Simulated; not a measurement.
Results of BLYP (plane waves, PAW) for rock-salt EuTe.

Settings: plane-wave cutoff 520 eV, 14×14×14 k mesh, Fermi–Dirac smearing 0.05 eV, spin-polarised with parallel moments, scalar-relativistic PAW data made under PBE.

Cell (measured lattice):

```yaml
crystal:
  lattice:
    - [0.00000, 3.29900, 3.29900]
    - [3.29900, 0.00000, 3.29900]
    - [3.29900, 3.29900, 0.00000]
  atoms:
    - { symbol: Eu, position: [0.00000, 0.00000, 0.00000], spin: 7.0 }
    - { symbol: Te, position: [0.50000, 0.50000, 0.50000] }
```

Task: Give the computed magnetic moment (largest site, within a sphere).

Result: 
* **magnetic moment (largest site, within a sphere)**: 6.87 μB

The run finds no gap.

Note: the magnetic order was assumed, not searched for or taken from measurement; the 4f shell is treated without U or exact exchange, so its levels and filling can be wrong; cell and atoms aren't relaxed at this level (pressure 1.6 GPa).

Spins in the cell block are starting values.

Moments are spin moments.

Spin–orbit coupling is not included.

Static lattice: no zero-point or thermal effects.

Cost on a shared machine: roughly 40 core-seconds.

The program is a first-principles code.
